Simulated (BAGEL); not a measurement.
# BCl (SMILES [B]Cl): NEVPT2(10,8)/def2-TZVPPD (density fitting with cc-pvqz-jkfit)

What is the vertical ionisation energy of BCl at NEVPT2(10,8)/def2-TZVPPD (density fitting with cc-pvqz-jkfit)? 

The calculation is run with BAGEL 1.2.2.

10 further runs of the same task are left out: 10 set aside as unsound or not needed.

## (1) Starting point

BCl: 2 atoms, total charge 0, spin state singlet. SMILES: `[B]Cl`. The shape is that of a PBE0-D4/def2-TZVP optimisation.

Bond lengths: B1–Cl2 1.718 Å.

## (2) The energy at NEVPT2(10,8)/def2-TZVPPD (density fitting with cc-pvqz-jkfit)

The input, job.json:

```json
{ "bagel" : [

{
  "title" : "molecule",
  "basis" : "def2-tzvppd.json",
  "df_basis" : "cc-pvqz-jkfit",
  "angstrom" : true,
  "geometry" : [
    { "atom" : "B", "xyz" : [    0.000000,    0.000000,   -0.069660 ] },
    { "atom" : "Cl", "xyz" : [    0.000000,    0.000000,    1.648190 ] }
  ]
},
{ "title" : "hf" },
{ "title" : "nevpt2", "nstate" : 1, "nact" : 8, "nclosed" : 6, "maxiter" : 200, "natocc" : true, "ncore" : 6 },
{ "title" : "print", "file" : "orbitals.molden", "orbitals" : true }

]}
```

The basis set def2-TZVPPD is read from a file made from the Basis Set Exchange's data (not shown).

Command:

```bash
$ BAGEL_NUM_THREADS=1 BAGEL job.json > job.out
```

The log of the run:

```text
* using 1 threads per process

  ===============================================================
  ===============================================================

  *** Geometry ***

  { "atom" : "B", "xyz" : [      0.000000,      0.000000,     -0.131638 ] },
  { "atom" : "Cl", "xyz" : [      0.000000,      0.000000,      3.114628 ] },

  Number of auxiliary basis functions:      254

  Since a DF basis is specified, we compute 2- and 3-index integrals:
    o Being stored without compression. Storage requirement is 0.016 GB

  Number of basis functions:       88
  Number of electrons      :       22

    * METHOD: MOLECULE                             0.06

  *** RHF ***

  === Nuclear Repulsion ===
    26.1839292761

      * DIIS with orbital gradients will be used.

[... 6 lines left out ...]
    * SCF iteration converged.
[... 1 line left out ...]
    * Permanent dipole moment:
[... 23 lines left out ...]
    * Second-order optimization converged. *

     guess   0:   closed 11111...             open ........

  === FCI iteration ===

      0  0      -484.14687211     4.59e-03      0.00
      1  0      -484.20459530     1.81e-03      0.00
      2  0      -484.20961899     6.51e-04      0.00
[... 11 lines of this table left out ...]
     14  0 *    -484.21038256     4.66e-11      0.00

     * ci vector, state   0, <S^2> = 0.0000
       22222...    -0.9589706033
       2222.2..     0.1707823384
       2222..2.     0.1707823384
       222.2..2     0.0693880227

  === DF-NEVPT2 calculation ===

    * 3-index integral transformation done
    * assembly done

      NEVPT2 correlation energy:   -0.1908454655      0.09

          (+0)      0.0000000000
          (+0)'     0.0000000000
          (+1)      0.0000000000
          (+1)'     0.0000000000
          (+2)      0.0000000000
          (-1)      0.0000000000
          (-1)'    -0.0617241226
          (-2)     -0.1291213429

      NEVPT2 total energy:       -484.4012280241

    * METHOD: NEVPT2                              16.98

    * METHOD: PRINT                                0.02

  ===============================================================
```

It took 18 s on 1 thread of Arm Neoverse V1, shared host; peak memory 0.5 GiB.

## (3) The doublet cation, same level

The input, job.json:

```json
{ "bagel" : [

{
  "title" : "molecule",
  "basis" : "def2-tzvppd.json",
  "df_basis" : "cc-pvqz-jkfit",
  "angstrom" : true,
  "geometry" : [
    { "atom" : "B", "xyz" : [    0.000000,    0.000000,   -0.069660 ] },
    { "atom" : "Cl", "xyz" : [    0.000000,    0.000000,    1.648190 ] }
  ]
},
{ "title" : "hf", "charge" : 2 },
{ "title" : "casscf", "nstate" : 1, "nact" : 8, "nclosed" : 6, "charge" : 1, "nspin" : 1, "maxiter" : 200, "natocc" : true },
{
  "title" : "nevpt2",
  "nstate" : 1,
  "nact" : 8,
  "nclosed" : 6,
  "charge" : 1,
  "nspin" : 1,
  "maxiter" : 200,
  "natocc" : true,
  "ncore" : 6
},
{ "title" : "print", "file" : "orbitals.molden", "orbitals" : true }

]}
```

The basis set def2-TZVPPD is read from a file made from the Basis Set Exchange's data (not shown).

Command:

```bash
$ BAGEL_NUM_THREADS=1 BAGEL job.json > job.out
```

The log of the run:

```text
* using 1 threads per process

  ===============================================================
  ===============================================================

  *** Geometry ***

  { "atom" : "B", "xyz" : [      0.000000,      0.000000,     -0.131638 ] },
  { "atom" : "Cl", "xyz" : [      0.000000,      0.000000,      3.114628 ] },

  Number of auxiliary basis functions:      254

  Since a DF basis is specified, we compute 2- and 3-index integrals:
    o Being stored without compression. Storage requirement is 0.016 GB

  Number of basis functions:       88
  Number of electrons      :       22

    * METHOD: MOLECULE                             0.06

  *** RHF ***

  === Nuclear Repulsion ===
    26.1839292761

      * DIIS with orbital gradients will be used.

[... 6 lines left out ...]
    * SCF iteration converged.
[... 1 line left out ...]
    * Permanent dipole moment:
[... 22 lines left out ...]
    * Second-order optimization converged. *
[... 5 lines left out ...]
      0  0      -483.81394664     5.65e-03      0.00
      1  0      -483.88383321     2.01e-03      0.00
      2  0      -483.88986728     6.38e-04      0.00
[... 12 lines of this table left out ...]
     15  0 *    -483.89057990     7.82e-11      0.00

     * ci vector, state   0, <S^2> = 0.7500
       2222a...    -0.9750223655
       22.2a2..    -0.0673884399
       2.22a.2.    -0.0673884399
       222.a..2    -0.0628957598
       222.a2..    -0.0506457509
       222.a.2.    -0.0506457509

    * METHOD: CASSCF                               5.97

    * freezing 6 orbitals

  === DF-NEVPT2 calculation ===

    * 3-index integral transformation done
    * assembly done

      NEVPT2 correlation energy:   -0.1512060834      0.08

          (+0)      0.0000000000
          (+0)'     0.0000000000
          (+1)      0.0000000000
          (+1)'     0.0000000000
          (+2)      0.0000000000
          (-1)      0.0000000000
          (-1)'    -0.0593797580
          (-2)     -0.0918263254

      NEVPT2 total energy:       -484.0417859833

    * METHOD: NEVPT2                              11.84

    * METHOD: PRINT                                0.02

  ===============================================================
```

Wall time 19 s (1 thread of Arm Neoverse V1, shared host); peak memory 0.53 GiB.

## (4) Summary of results

At NEVPT2(10,8)/def2-TZVPPD (density fitting with cc-pvqz-jkfit), 6 core orbitals frozen:

```
                                          quantity          value
                         singlet BCl: total energy  -484.40123 Eh
                      doublet cation: total energy  -484.04179 Eh
vertical ionisation energy (to the doublet cation)       9.781 eV
```

Removing an electron at fixed nuclei costs 9.78 eV (944 kJ/mol).
